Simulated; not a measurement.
## Worked energetics: Si(100)-2x1:H with one OH

Periodic model of Si(100)-2x1:H with one OH, 5 layers (cell 7.7 x 15.3 Å; k mesh 2x1x1). The numbers are results of PBE-D3(BJ) (plane waves to 420 eV, PAW), not measurements. The slab states were run without spin polarisation. No spin-orbit coupling. Static barriers from climbing-image NEB or a saddle search; ends from one prepared geometry each; cell and mesh not converged. A partial Hessian shows a single imaginary mode at the top, within the atoms moved.

Consider this step: HfCl4 exchanges a ligand with a surface O-H group and HCl forms.

Total energies of the cell in eV (only differences have meaning):

```csv
state,energy (eV)
slab before HfCl4 arrives,-26387.059
free HfCl4 in a box,-20048.394
start,-46436.427
top of the barrier,-46435.855
end,-46435.997
```

Task: Work out the barrier, the reaction energy, the back barrier, the adsorption energy, whether reaction or desorption wins, the rate at 373 K and the temperature at which it reaches one per second, for an assumed prefactor of 1e13 per second.

Result: Barrier = -46435.855 - (-46436.427) = 0.57 eV. Reaction energy = -46435.997 - (-46436.427) = +0.43 eV. Back barrier = -46435.855 - (-46435.997) = 0.14 eV.
Adsorption energy = -46436.427 - (-26387.059) - (-20048.394) = -0.97 eV. Against the free HfCl4 and the slab the top lies at adsorption energy + barrier = -0.40 eV, below the separated reactants, so on energy alone an adsorbed molecule reacts more readily than it leaves.
With equal prefactors, reaction over desorption at 373 K = exp((0.97 - 0.57) / 0.0321) = about 10^5.4; desorption usually has the larger prefactor, which lowers this ratio.
With an assumed prefactor of 1e13 per second, the rate at 373 K (kT = 0.0321 eV) is 1e13 x exp(-0.57 / 0.0321) = about 10^5.3 per second, and it reaches one per second at T = 0.57 / (8.617e-5 x ln 1e13) = about 220 K. A hydrogen atom moves in this step, so zero-point energy and tunnelling, left out here, usually make it faster, above all at low temperature.
